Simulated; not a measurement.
For 1T (CdI2-type) TaSe2, PBE-D3(BJ) (plane waves, PAW) gives:

```
Item                              Value
------------------------------  -------
equilibrium lattice constant a  3.440 Å
c axis length                   6.145 Å
```

**Question.** What does HSE06 (PAW) give for the same quantities?

**Answer.** 
- lattice constant a: 3.478 Å (grows by 1.1 %)
- lattice parameter c: 6.797 Å (rises by 11 %)

Changes are worked out from the printed values.

Unless a cell is named, each level is at its own relaxed cell (PBE-D3(BJ) 20.99, HSE06 23.74 Å³/atom).

Levels without +SOC leave out spin–orbit coupling, which shifts energies and cells of such heavy elements.

Caveats: the cell comes from a level without a dispersion term, which matters for the spacing of layers, chains or molecules (HSE06); the relaxation could not lower the start's symmetry, so the cell can be a saddle point above a distorted one (PBE-D3(BJ), HSE06). The program's density-functional and Hartree–Fock values are scalar-relativistic unless marked +SOC, with PAW data made under PBE.
